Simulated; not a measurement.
Input for the program: R-CAM-B3LYP/def2-TZVPPD on NH3 (SMILES N). Files ending in .json are basis or fitting sets from the Basis Set Exchange.

Input:
```yaml
crystal:
  periodic: [false, false, false]
  atoms:
    - {symbol: N, position_ang: [0.12295515, -0.08712477, -0.16612172]}
    - {symbol: H, position_ang: [0.32890160, 0.70779345, -0.76037602]}
    - {symbol: H, position_ang: [0.72356996, -0.84903293, -0.45978954]}
    - {symbol: H, position_ang: [-0.83349680, -0.36547020, -0.35436487]}
basis:
  gaussian:
    orbitals: def2-TZVPPD.json
hamiltonian:
  xc: {name: CAM-B3LYP}
scf: {lower_state_search: off}
```

Program output:

```
WARN dft: RAYON_NUM_THREADS=1 ignored (pool sized by the plan → 1); use --threads N
Functional definition: CAM-B3LYP
these checks for a lower state are left out or cut short: stability, starts, cluster_reference, orbital_swaps, neighbouring_geometries, increment
integrals: 0.01 GiB planned
356 factors; their error is unknown
integrals: 0.04 GiB planned
125 factors; integrals over basis functions are off by at most 7.2e-6 eV
mean field: 0.17 GiB planned
mean field evaluation 1: about -1534.3934 eV, gradient 5.1e1 eV
mean field evaluation 2: about -1532.4610 eV, gradient 5.8e1 eV
mean field evaluation 4: about -1539.0539 eV, gradient 1.6e-1 eV
mean field evaluation 8: about -1539.0533 eV, gradient 2.6e-1 eV
mean field evaluation 16: about -1539.0534 eV, gradient 1.3e-6 eV
mean field -1539.05341438 eV, -56.5591697706 hartree, gradient 1.3e-6 eV, S^2 0.000000; 0 other end points of the search recorded, 0 dependent functions left out
reference -1539.05349514 eV, -56.5591727385 hartree; 5, 5 occupied and 83, 83 virtual orbitals, 356 factors
Total energy: -1539.05349514 eV, -56.5591727385 hartree
Checks for a lower state left out: stability, starts, cluster_reference, orbital_swaps, neighbouring_geometries, increment
```

The run converged.

Cost: roughly 0.6 core-seconds.
